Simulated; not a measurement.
Program: an electronic-structure code.

Input file:

```yaml
crystal:
  periodic: [false, false, false]
  atoms:
    - { symbol: Al, position_ang: [0.108988, -0.253449, 0.015562] }
    - { symbol: H, position_ang: [-0.160019, 1.023063, 0.947712] }
    - { symbol: H, position_ang: [1.641616, -0.600592, -0.316254] }
    - { symbol: H, position_ang: [-0.982573, -0.612326, -1.102954] }
    - { symbol: "N", position_ang: [-0.273321, -1.780144, 1.403423] }
    - { symbol: H, position_ang: [-0.818954, -2.492365, 0.915345] }
    - { symbol: Si, position_ang: [1.248226, -2.456991, 2.115754] }
    - { symbol: H, position_ang: [1.896817, -3.243584, 1.048724] }
    - { symbol: H, position_ang: [2.05967, -1.317092, 2.58317] }
    - { symbol: H, position_ang: [0.893499, -3.337951, 3.2602] }
    - { symbol: H, position_ang: [-0.88975, -1.37847, 2.111717] }
basis:
  gaussian: { orbitals: "6-31G*" }
hamiltonian:
  xc: b3lyp
  dispersion: d4
neb:
  order_check: false
  images: 9
  f_tol: 0.03
  max_iterations: 8
  final_atoms:
    - { symbol: Al, position_ang: [0.44714178, -0.80488695, -0.53796673] }
    - { symbol: H, position_ang: [-1.46364691, 0.44929723, 2.77573877] }
    - { symbol: H, position_ang: [1.84218312, -0.06263471, -0.6004064] }
    - { symbol: H, position_ang: [-0.76068336, -0.54931625, -1.53187925] }
    - { symbol: "N", position_ang: [0.20269215, -2.03641232, 0.74778271] }
    - { symbol: H, position_ang: [-0.7057172, -2.49579085, 0.75588827] }
    - { symbol: Si, position_ang: [1.31253408, -2.59599091, 1.97108327] }
    - { symbol: H, position_ang: [1.65344849, -4.04062835, 1.81465638] }
    - { symbol: H, position_ang: [2.55665767, -1.79392905, 1.84136166] }
    - { symbol: H, position_ang: [0.76297327, -2.42638728, 3.34753087] }
    - { symbol: H, position_ang: [-1.12338408, -0.09322158, 2.39860946] }
  initial_path:
    images:
      - { positions_ang: [[0.108988, -0.253449, 0.015562], [-0.160019, 1.023063, 0.947712], [1.641616, -0.600592, -0.316254], [-0.982573, -0.612326, -1.102954], [-0.273321, -1.780144, 1.403423], [-0.818954, -2.492365, 0.915345], [1.248226, -2.456991, 2.115754], [1.896817, -3.243584, 1.048724], [2.05967, -1.317092, 2.58317], [0.893499, -3.337951, 3.2602], [-0.88975, -1.37847, 2.111717]] }
      - { positions_ang: [[0.06522909, -0.21345188, 0.00819472], [-0.16499639, 0.80753018, 1.13561925], [1.56592394, -0.46233274, -0.40255658], [-1.07034462, -0.52920117, -1.05307827], [-0.18293268, -1.85146894, 1.2606134], [-0.70217058, -2.58295081, 0.76081718], [1.22363267, -2.4568897, 2.13471962], [1.80936532, -3.36999143, 1.29644729], [2.11851976, -1.38726357, 2.50550587], [0.77935396, -3.08692224, 3.28248995], [-0.71738145, -1.3169587, 2.05362657]] }
      - { positions_ang: [[0.02147017, -0.17345475, 0.00082743], [-0.16997378, 0.59199736, 1.3235265], [1.49023188, -0.32407347, -0.48885916], [-1.15811624, -0.44607634, -1.00320254], [-0.09254437, -1.92279389, 1.11780379], [-0.58538716, -2.67353663, 0.60628937], [1.19903934, -2.45678841, 2.15368523], [1.72191363, -3.49639886, 1.54417058], [2.17736952, -1.45743514, 2.42784174], [0.66520891, -2.83589347, 3.3047799], [-0.5450129, -1.25544741, 1.99553615]] }
      - { positions_ang: [[-0.02228874, -0.13345763, -0.00653985], [-0.17495117, 0.37646454, 1.51143375], [1.41453982, -0.18581421, -0.57516174], [-1.24588786, -0.36295151, -0.9533268], [-0.00215605, -1.99411883, 0.97499419], [-0.46860375, -2.76412244, 0.45176155], [1.17444601, -2.45668711, 2.17265085], [1.63446195, -3.62280629, 1.79189388], [2.23621927, -1.52760671, 2.3501776], [0.55106387, -2.58486471, 3.32706985], [-0.37264435, -1.19393611, 1.93744572]] }
      - { positions_ang: [[-0.06604765, -0.0934605, -0.01390714], [-0.17992856, 0.16093173, 1.699341], [1.33884776, -0.04755494, -0.66146432], [-1.33365948, -0.27982668, -0.90345107], [0.08823226, -2.06544378, 0.83218458], [-0.35182033, -2.85470825, 0.29723374], [1.14985268, -2.45658582, 2.19161647], [1.54701027, -3.74921372, 2.03961717], [2.29506903, -1.59777827, 2.27251347], [0.43691883, -2.33383595, 3.3493598], [-0.2002758, -1.13242481, 1.8793553]] }
      - { positions_ang: [[-0.10980656, -0.05346338, -0.02127442], [-0.18490595, -0.05460109, 1.88724825], [1.26315569, 0.09070432, -0.74776689], [-1.4214311, -0.19670185, -0.85357534], [0.17862058, -2.13676872, 0.68937498], [-0.23503691, -2.94529406, 0.14270592], [1.12525934, -2.45648452, 2.21058209], [1.45955859, -3.87562116, 2.28734046], [2.35391879, -1.66794984, 2.19484934], [0.32277379, -2.08280718, 3.37164975], [-0.02790725, -1.07091351, 1.82126487]] }
      - { positions_ang: [[0.0015831, -0.20374809, -0.12461289], [-0.44065415, 0.04617857, 2.06494635], [1.37896118, 0.06003652, -0.7182948], [-1.28928155, -0.26722473, -0.98923612], [0.18343489, -2.11669744, 0.70105653], [-0.32917297, -2.85539342, 0.26534239], [1.16271429, -2.4843858, 2.16268232], [1.49833657, -3.90862259, 2.19280364], [2.39446657, -1.69314568, 2.12415181], [0.41081368, -2.1515232, 3.36682597], [-0.24700261, -0.87537513, 1.93673379]] }
      - { positions_ang: [[0.11297277, -0.35403281, -0.22795135], [-0.69640234, 0.14695824, 2.24264446], [1.49476667, 0.02936871, -0.6888227], [-1.15713201, -0.33774761, -1.1248969], [0.18824921, -2.09662616, 0.71273807], [-0.42330903, -2.76549278, 0.38797886], [1.20016924, -2.51228708, 2.11478256], [1.53711455, -3.94162403, 2.09826683], [2.43501434, -1.71834153, 2.05345427], [0.49885358, -2.22023922, 3.3620022], [-0.46609798, -0.67983674, 2.05220271]] }
      - { positions_ang: [[0.22436244, -0.50431752, -0.33128981], [-0.95215053, 0.2477379, 2.42034256], [1.61057215, -0.00129909, -0.6593506], [-1.02498246, -0.40827049, -1.26055769], [0.19306352, -2.07655488, 0.72441962], [-0.51744509, -2.67559213, 0.51061533], [1.23762418, -2.54018836, 2.0668828], [1.57589253, -3.97462547, 2.00373001], [2.47556212, -1.74353737, 1.98275673], [0.58689348, -2.28895524, 3.35717842], [-0.68519335, -0.48429835, 2.16767162]] }
      - { positions_ang: [[0.33575211, -0.65460223, -0.43462827], [-1.20789872, 0.34851757, 2.59804067], [1.72637764, -0.0319669, -0.6298785], [-0.89283291, -0.47879337, -1.39621847], [0.19787784, -2.0564836, 0.73610116], [-0.61158114, -2.58569149, 0.6332518], [1.27507913, -2.56808963, 2.01898304], [1.61467051, -4.00762691, 1.90919319], [2.51610989, -1.76873321, 1.9120592], [0.67493337, -2.35767126, 3.35235465], [-0.90428872, -0.28875996, 2.28314054]] }
      - { positions_ang: [[0.44714178, -0.80488695, -0.53796673], [-1.46364691, 0.44929723, 2.77573877], [1.84218312, -0.06263471, -0.6004064], [-0.76068336, -0.54931625, -1.53187925], [0.20269215, -2.03641232, 0.74778271], [-0.7057172, -2.49579085, 0.75588827], [1.31253408, -2.59599091, 1.97108327], [1.65344849, -4.04062835, 1.81465638], [2.55665767, -1.79392905, 1.84136166], [0.76297327, -2.42638728, 3.34753087], [-1.12338408, -0.09322158, 2.39860946]] }
  spring: -5.0
```

Run as:

```bash
$ dft run input.yaml --threads 1 --pin off --max-ram 2048MiB --backend cpu --events-out ev --progress --plain --runs-dir out
```

Problem. Does this input run?

Solution. The program refused the input.

```
Error: invalid value for `neb.spring`: must be finite and > 0; got -5 eV/Å²
```

Timing: the B3LYP-D4/6-31G* path search behind this (11 atoms in its input) lasted 0.03 s of wall time on one thread of Arm Neoverse V1. The host was shared with other jobs. The program was a development build.
